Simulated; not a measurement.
A run for the program: R-wB97X-V/def2-TZVPP on C2H6 (SMILES CC), a point of a torsion scan.

Input:
```yaml
crystal:
  periodic: [false, false, false]
  atoms:
    - {symbol: C, position_ang: [-0.76132182, 0.07711280, -0.00387562]}
    - {symbol: C, position_ang: [0.76350726, -0.05512395, -0.01207566]}
    - {symbol: H, position_ang: [-1.21239065, -0.55631138, -0.76337219]}
    - {symbol: H, position_ang: [-1.06000940, 1.09996379, -0.22394335]}
    - {symbol: H, position_ang: [-1.17697165, -0.18997228, 0.96345348]}
    - {symbol: H, position_ang: [1.10947195, -0.53255528, -0.92528522]}
    - {symbol: H, position_ang: [1.10049966, -0.67311544, 0.81760766]}
    - {symbol: H, position_ang: [1.24559938, 0.91406951, 0.07778722]}
basis:
  gaussian:
    orbitals: def2-TZVPP
hamiltonian:
  xc: {name: wB97X-V}
scf: {lower_state_search: off}
```

The head of its log:

```
Functional definition: wB97X-V
[...]
these checks for a lower state are left out or cut short: stability, starts, cluster_reference, orbital_swaps, neighbouring_geometries, increment
integrals: 0.05 GiB planned
714 factors; their error is unknown
integrals: 0.08 GiB planned
204 factors; integrals over basis functions are off by at most 1.1e-5 eV
mean field: 0.58 GiB planned
mean field evaluation 1: about -2169.2332 eV, gradient 3.7e1 eV
mean field evaluation 2: about -2170.7302 eV, gradient 2.6e1 eV
```

What total energy does the run end on?

-79.8274 hartree.
